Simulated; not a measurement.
All values below come from r2SCAN0/cc-pVTZ // B3LYP-D3(BJ)/def2-TZVP run with an electronic-structure code. The system is OH⁺ as a closed-shell singlet, an excited state; the ground state of OH⁺ is the triplet (³Σ⁻), which is not computed here.

Input:
```yaml
crystal:
  periodic: [false, false, false]
  atoms:
    - { symbol: O, position_ang: [0.52072, -0.000003, -0.000002] }
    - { symbol: H, position_ang: [-0.52072, 0.000003, 0.000002] }
basis:
  gaussian: { orbitals: cc-pVTZ }
hamiltonian:
  xc: r2scan0
total_charge: 1
```

Output:

```
Functional definition: r2SCAN0
227 factors; their error is unknown
mean field evaluation 1: about -2041.7473 eV, gradient 3.9e1 eV
mean field evaluation 2: about -2042.6759 eV, gradient 3.0e1 eV
mean field evaluation 4: about -2044.0416 eV, gradient 1.3e-1 eV
mean field evaluation 8: about -2044.0369 eV, gradient 1.2e-2 eV
mean field -2044.03693194 eV, -75.1169717508 hartree, gradient 6.1e-6 eV, S^2 0.000000; 0 other end points of the search recorded, 0 dependent functions left out
reference -2044.03693402 eV, -75.1169718271 hartree; 4, 4 occupied and 40, 40 virtual orbitals, 227 factors
Total energy: -2044.03693402 eV, -75.1169718271 hartree
```
